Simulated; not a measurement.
**How far each method lies from full CI for GaC⁺, triplet**

Geometry: that of the GaC, quartet, kept fixed.

```csv
atom,x (Å),y (Å),z (Å)
C,0.0000,0.0000,0.0000
Ga,0.0000,0.0000,2.0016
```

Basis cc-pVDZ. Only valence electrons are correlated (noble-gas cores and the filled d shells of p-block atoms frozen), which leaves 6 electrons in 26 orbitals. R marks a restricted (for open shells ROHF) determinant. Active spaces: valence = (6e, 8o) chosen from the atoms' valence shells. No spin–orbit coupling is included, and no scalar relativity.

Full CI is exact within this basis and frozen core; it isn't the basis-set limit.

The UHF ⟨S²⟩ is 2.627 and the T1 diagnostic (RCCSD) is 0.0680. The largest doubles amplitude (RCCSD) is 0.190.

Problem. From what is known of these methods and the diagnostics, rank them by the size of their error in total energy against full CI in cc-pVDZ, smallest first (an estimate: the text doesn't fix the numbers).
A. RHF
B. NEVPT4(SD) (valence space)
C. RMP2
D. NEVPT2 (valence space)
E. MRCISD+Q (valence space)

Solution. E (0.3 kJ/mol), B (2.6 kJ/mol), D (34.9 kJ/mol), C (121.8 kJ/mol), A (391.4 kJ/mol).

All errors are against full CI in cc-pVDZ. Below it: MRCISD+Q (valence space). With T1 at 0.068 and a doubles amplitude of 0.19 one determinant is a poor start. Within each family the higher level lies nearer, as is usual though not guaranteed.

The full-CI state has the irrep A2 of C2v, in the program's axes (one component, if the state is degenerate).

Natural occupations of full CI about the gap: 1.946 1.782 0.979 0.979 0.180 0.035 0.035 0.021 0.005 0.005; effectively unpaired electrons, Σ n²(2−n)², 2.28.

Timing: 99 timed runs behind this (inputs of 2 atoms) needed 0.42 s to 8.4 min of wall time each (median 2.9 s), on one thread of Arm Neoverse V1. Launch command: `dft run in.yaml --threads 1 --pin off --events-out ev --progress --plain --max-ram 2393MiB`. The hosts were shared with other jobs. The program was a development build.
